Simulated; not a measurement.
PbCl2 (Pnma, No. 62) was calculated with PBE-D3(BJ) (PAW).

Run with plane-wave cutoff 520 eV, 8×6×4 k mesh (along the axes of the cell as run), Fermi–Dirac smearing 0.01 eV, scalar-relativistic PAW data made under PBE.

Shape and atoms are relaxed at each volume.

Pressure at four volumes; x = ln(V/26.213 Å³). One pressure is withheld.

| V (Å³/atom) | x | P (GPa) |
|---|---|---|
| 25.164 | -0.0408 | 1.330 |
| 26.213 | 0.0000 | 0.002 |
| 26.737 | 0.0198 | -0.516 |
| 27.261 | 0.0392 | ? |

Q: Pass a parabola P(x) through the three rows shown, estimate the bulk modulus and its pressure derivative near zero pressure, and predict the withheld pressure.

A: Slopes between the rows: (0.002 − (1.330))/(0.0000 − (-0.0408)) = -32.55 and (-0.516 − (0.002))/(0.0198 − (0.0000)) = -26.16 GPa. Their difference over the span 0.0606 is c = 6.39/0.0606 = 105.4 GPa, so P(x) = 1.330 + (-32.55)(x − (-0.0408)) + 105.4 (x − (-0.0408))(x − (0.0000)). At the middle row B = −dP/dx = −[-32.55 + 105.4 × 0.0408] = 28.2 GPa, and B′ = dB/dP = 2c/B = 7.5. At x = 0.0392 the parabola gives -0.943 GPa; the run gives -0.944 GPa. The Birch–Murnaghan fit to the energies at all volumes has B0 = 28.0 GPa and B′ = 7.5.

Note: the bulk modulus comes from volumes at which shape and atoms were relaxed.

Spin–orbit coupling is not included; it can shift volumes and moduli of such heavy elements.

The program is an electronic-structure code.
